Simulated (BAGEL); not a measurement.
# B3LYP/cc-pVDZ (density fitting with qzvpp-jkfit) run of CH6BS− (SMILES [BH3-]SC)

Aim: the energy change on altering one bond length of CH6BS− at B3LYP/cc-pVDZ (density fitting with qzvpp-jkfit), from 2 runs. 

Program for the calculation: BAGEL 1.2.2.

2 further runs of the same task are left out: 2 set aside as unsound or not needed.

### 1 Starting point

CH6BS−: 9 atoms, total charge -1, spin state singlet. SMILES: `[BH3-]SC`. Geometry: relaxed at GFN2-xTB.

Bond lengths: B1–S2 1.952 Å, S2–C3 1.818 Å, B1–H4 1.211 Å, B1–H5 1.203 Å, B1–H6 1.212 Å, C3–H7 1.089 Å, C3–H8 1.090 Å, C3–H9 1.088 Å. Some angles: B1–S2–C3 97.7°, S2–B1–H4 106.9°, S2–B1–H5 106.8°, S2–B1–H6 107.0°, S2–C3–H7 109.2°, S2–C3–H8 109.3°, S2–C3–H9 109.0°, H4–B1–H5 112.0°, H4–B1–H6 111.7°, H5–B1–H6 112.0°.

### 2 The energy at B3LYP/cc-pVDZ (density fitting with qzvpp-jkfit)

The input, input.json:

```json
{ "bagel": [

{
  "title": "molecule",
  "basis": "cc-pvdz.json",
  "df_basis": "qzvpp-jkfit",
  "angstrom": true,
  "geometry": [
    { "atom": "B", "xyz": [      -0.618650,       0.654210,      -1.106450 ] },
    { "atom": "S", "xyz": [       1.109260,       0.563060,      -0.203960 ] },
    { "atom": "C", "xyz": [       0.645970,      -0.629560,       1.087830 ] },
    { "atom": "H", "xyz": [      -0.878720,      -0.466720,      -1.485030 ] },
    { "atom": "H", "xyz": [      -0.491280,       1.422310,      -2.023830 ] },
    { "atom": "H", "xyz": [      -1.423490,       1.049130,      -0.291080 ] },
    { "atom": "H", "xyz": [      -0.177570,      -0.222320,       1.673300 ] },
    { "atom": "H", "xyz": [       0.327520,      -1.560850,       0.620290 ] },
    { "atom": "H", "xyz": [       1.506950,      -0.809250,       1.728930 ] }
  ]
},

{ "title": "ks", "xc_func": "b3lyp", "charge": -1 },

{ "title": "print", "file": "orbitals.molden", "orbitals": true }

]}
```

The basis set cc-pVDZ is read from a file made from the Basis Set Exchange's data (not shown).

On the command line:

```
$ BAGEL_NUM_THREADS=1 BAGEL input.json > input.out
```

Output:

```text
* using 1 threads per process

  ===============================================================
  ===============================================================

  *** Geometry ***

  { "atom" : "B", "xyz" : [     -1.169079,      1.236278,     -2.090887 ] },
  { "atom" : "S", "xyz" : [      2.096198,      1.064029,     -0.385429 ] },
  { "atom" : "C", "xyz" : [      1.220706,     -1.189696,      2.055701 ] },
  { "atom" : "H", "xyz" : [     -1.660540,     -0.881973,     -2.806300 ] },
  { "atom" : "H", "xyz" : [     -0.928385,      2.687776,     -3.824484 ] },
  { "atom" : "H", "xyz" : [     -2.690006,      1.982568,     -0.550061 ] },
  { "atom" : "H", "xyz" : [     -0.335559,     -0.420124,      3.162079 ] },
  { "atom" : "H", "xyz" : [      0.618923,     -2.949579,      1.172178 ] },
  { "atom" : "H", "xyz" : [      2.847723,     -1.529261,      3.267204 ] },

  Number of auxiliary basis functions:      386

  Since a DF basis is specified, we compute 2- and 3-index integrals:
    o Being stored without compression. Storage requirement is 0.018 GB

  Number of basis functions:       76
  Number of electrons      :       33

    * METHOD: MOLECULE                             0.37

  *** Kohn-Sham DFT ***

    * Removing 15661 points whose weight is below 1.00e-10
    * Grid points: 118493

  === Nuclear Repulsion ===
    99.4017758891

       - DIIS with orbital gradients will be used.

  === KS iteration (b3lyp / cc-pvdz.json) ===
      0       -424.36261704          0.12017841           0.79
      1       -358.40954269          0.17689923           0.65
      2       -419.74799361          0.09322475           0.80
      3       -449.47711032          0.10829882           0.67
      4       -449.20227370          0.11969262           0.73
      5       -456.49687862          0.10297643           0.70
      6       -456.47021485          0.10327226           0.70
      7       -457.74615701          0.09343173           0.69
      8       -426.63024153          0.15174464           0.68
      9       -464.28027091          0.03461266           0.68
     10       -464.44275045          0.03094850           0.66
     11       -464.81317516          0.00295257           0.66
     12       -464.81571691          0.00172337           0.61
     13       -464.81691880          0.00059662           0.65
     14       -464.81706045          0.00010881           0.64
     15       -464.81706484          0.00001949           0.67
     16       -464.81706498          0.00000374           0.79
     17       -464.81706499          0.00000192           0.69
     18       -464.81706499          0.00000047           0.69
     19       -464.81706499          0.00000007           0.55
     20       -464.81706499          0.00000002           0.60
     21       -464.81706499          0.00000001           0.65
    * SCF iteration converged.

    * Permanent dipole moment:
           (   -0.978798,     0.718792,    -1.351625) a.u.

    * METHOD: KS                                  16.80

    * METHOD: PRINT                                0.01

  ===============================================================
```

Wall time 18 s (1 thread of Intel Xeon at 2.50GHz (Skylake/Cascade Lake), shared host); peak memory 0.41 GiB.

### 3 The distorted shape

The input, input.json:

```json
{ "bagel": [

{
  "title": "molecule",
  "basis": "cc-pvdz.json",
  "df_basis": "qzvpp-jkfit",
  "angstrom": true,
  "geometry": [
    { "atom": "B", "xyz": [      -0.570877,       0.793920,      -1.036311 ] },
    { "atom": "S", "xyz": [       1.157033,       0.702770,      -0.133821 ] },
    { "atom": "C", "xyz": [       0.693743,      -0.489850,       1.157969 ] },
    { "atom": "H", "xyz": [      -0.830947,      -0.327010,      -1.414891 ] },
    { "atom": "H", "xyz": [      -0.443507,       1.562020,      -1.953691 ] },
    { "atom": "H", "xyz": [      -1.375717,       1.188840,      -0.220941 ] },
    { "atom": "H", "xyz": [      -0.129797,      -0.082610,       1.743439 ] },
    { "atom": "H", "xyz": [       0.327520,      -1.560850,       0.620290 ] },
    { "atom": "H", "xyz": [       1.554723,      -0.669540,       1.799069 ] }
  ]
},

{
  "title": "ks",
  "xc_func": "b3lyp",
  "charge": -1
},

{
  "title": "print",
  "file": "orbitals.molden",
  "orbitals": true
}

]}
```

The basis set cc-pVDZ is read from a file made from the Basis Set Exchange's data (not shown).

On the command line:

```
$ BAGEL_NUM_THREADS=1 BAGEL input.json > input.out
```

Output:

```text
* using 1 threads per process

  ===============================================================
  ===============================================================

  *** Geometry ***

  { "atom" : "B", "xyz" : [     -1.078801,      1.500291,     -1.958344 ] },
  { "atom" : "S", "xyz" : [      2.186475,      1.328043,     -0.252885 ] },
  { "atom" : "C", "xyz" : [      1.310984,     -0.925682,      2.188244 ] },
  { "atom" : "H", "xyz" : [     -1.570262,     -0.617959,     -2.673756 ] },
  { "atom" : "H", "xyz" : [     -0.838107,      2.951790,     -3.691941 ] },
  { "atom" : "H", "xyz" : [     -2.599728,      2.246582,     -0.417518 ] },
  { "atom" : "H", "xyz" : [     -0.245281,     -0.156110,      3.294622 ] },
  { "atom" : "H", "xyz" : [      0.618923,     -2.949579,      1.172178 ] },
  { "atom" : "H", "xyz" : [      2.938001,     -1.265247,      3.399748 ] },

  Number of auxiliary basis functions:      386

  Since a DF basis is specified, we compute 2- and 3-index integrals:
    o Being stored without compression. Storage requirement is 0.018 GB

  Number of basis functions:       76
  Number of electrons      :       33

    * METHOD: MOLECULE                             0.37

  *** Kohn-Sham DFT ***

    * Removing 15443 points whose weight is below 1.00e-10
    * Grid points: 118711

  === Nuclear Repulsion ===
    98.7968059750

       - DIIS with orbital gradients will be used.

  === KS iteration (b3lyp / cc-pvdz.json) ===
      0       -424.05664391          0.11387635           0.68
      1       -358.20620357          0.17596085           0.67
      2       -419.96901234          0.09168051           0.64
      3       -449.60697492          0.10792017           0.58
      4       -448.99545914          0.12039935           0.52
      5       -456.47194976          0.10190095           0.46
      6       -456.45469322          0.10222598           0.47
      7       -457.63897701          0.09376609           0.54
      8       -426.68615519          0.14803272           0.59
      9       -464.19704969          0.03547764           0.63
     10       -464.46359694          0.02927520           0.67
     11       -464.80181574          0.00361413           0.71
     12       -464.80620553          0.00181427           0.64
     13       -464.80759506          0.00052449           0.55
     14       -464.80770043          0.00011742           0.68
     15       -464.80770565          0.00002452           0.68
     16       -464.80770584          0.00000902           0.67
     17       -464.80770590          0.00000226           0.69
     18       -464.80770590          0.00000059           0.70
     19       -464.80770590          0.00000017           0.70
     20       -464.80770590          0.00000005           0.69
     21       -464.80770590          0.00000001           0.59
    * SCF iteration converged.

    * Permanent dipole moment:
           (   -0.996501,     0.625826,    -1.339278) a.u.

    * METHOD: KS                                  15.42

    * METHOD: PRINT                                0.01

  ===============================================================
```

It took 17 s on 1 thread of Intel Xeon at 2.50GHz (Skylake/Cascade Lake), shared host; peak memory 0.41 GiB.

### 4 Outcome

Level: B3LYP/cc-pVDZ (density fitting with qzvpp-jkfit).

| quantity | value |
| --- | --- |
| first shape: total energy | -464.81706 Eh |
| first shape: HOMO energy | 0.07 eV |
| first shape: LUMO energy | 6.14 eV |
| first shape: HOMO–LUMO gap (to an unbound level, set by the basis) | 6.07 eV |
| distorted shape: total energy | -464.80771 Eh |
| distorted shape: HOMO energy | 0.00 eV |
| distorted shape: LUMO energy | 5.87 eV |
| distorted shape: HOMO–LUMO gap (to an unbound level, set by the basis) | 5.87 eV |
| energy change with the C3–H8 bond stretched from 1.090 to 1.253 Å | 0.255 eV |

**Reading.** With the C3–H8 bond stretched from 1.090 to 1.253 Å the energy rises by 0.25 eV (5.9 kcal/mol). The first shape isn't relaxed at this level, so the change isn't measured from a minimum. The HOMO (first shape) lies at positive energy, 0.07 eV; only total energies tell whether the electron is bound. The HOMO (distorted shape) lies at positive energy, 0.00 eV; only total energies tell whether the electron is bound.
